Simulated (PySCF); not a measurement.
# Identify the compound

An unknown has the formula C$_{6}$H$_{10}$. Its calculated NMR data are:

1H NMR (400 MHz, computed): δ 5.88 (m, 2H), 1.99 (m, 4H), 1.47 (m, 4H).

13C{1H} NMR (computed): δ 136.0 (CH), 27.7 (CH2), 24.2 (CH2).

PySCF 2.14 calculation with σ from GIAO-PBE0/pcSseg-1, J: B3LYP/pcJ-1 (without the spin–dipole term) and structure optimised with PBE0-D3(BJ)/def2-SVP; relativity neglected, one conformer, one averaged value for each set of equivalent atoms, no solvent.

Scale: 1H (31.27 ppm) and 13C (184.41 ppm) vs TMS (reference shieldings calculated alike).

**Question.** Choose the structure that fits.
A. C#CC(C)(C)C
B. C1CC2(C1)CC2
C. C1=CCCCC1
D. C1C[C@@H]2C[C@@H]2C1
E. C=C(C)/C=C\C

**Answer.** C. 

1. The formula gives 2 degrees of unsaturation (1 ring in the answer).
2. 3 carbon signals for 6 carbons: some carbons are equivalent by symmetry or fast rotation.
3. Carbon types of the structure: 2 × CH, 4 × CH2, which accounts for all hydrogens.
4. δC 136.0: alkene CH; the olefinic region.
5. δC 27.7: allylic sp3 CH2; saturated and bonded to C and H only.
6. δC 24.2: sp3 CH2 in a ring; aliphatic region, no heteroatom directly attached.
7. δH 5.88: hydrogen on an alkene CH; a vinylic proton, deshielded by the sp2 carbon and the C=C anisotropy.
8. δH 1.99: hydrogen on an allylic sp3 CH2; allylic position.

The others: C1C[C@@H]2C[C@@H]2C1 would give 4 carbon signals, not 3; C=C(C)/C=C\C would give 6 carbon signals, not 3; C1CC2(C1)CC2 would give 4 carbon signals, not 3; C#CC(C)(C)C would give 4 carbon signals, not 3.

Multiplet labels drop couplings under 1 Hz and merge nearly equal ones. Couplings among chemically equivalent protons are left out too, so labels in AA′BB′ or AA′XX′ sets are apparent multiplicities. Unscaled 3J(H,H) at this level run about 10 % above measured values. Shifts are as computed. Against solution values, carbons near 30 ppm lie about +2 ppm off and those near 130 ppm about +5 ppm. Of 1211 compounds with measured shifts, 218 miss one by over three times the rms of a fit or turn the order of signals round; such compounds aren't used in these exercises.

Wall time of the runs with 16 atoms in the input: PBE0/pcSseg-1 NMR shielding (5 runs), 13 to 19 s each; B3LYP/pcJ-1 indirect spin-spin coupling, 43 s. They ran on one thread of Arm Neoverse V1 (where recorded). Each time covers all that its run computed. Some hosts were shared, so the times are rough.
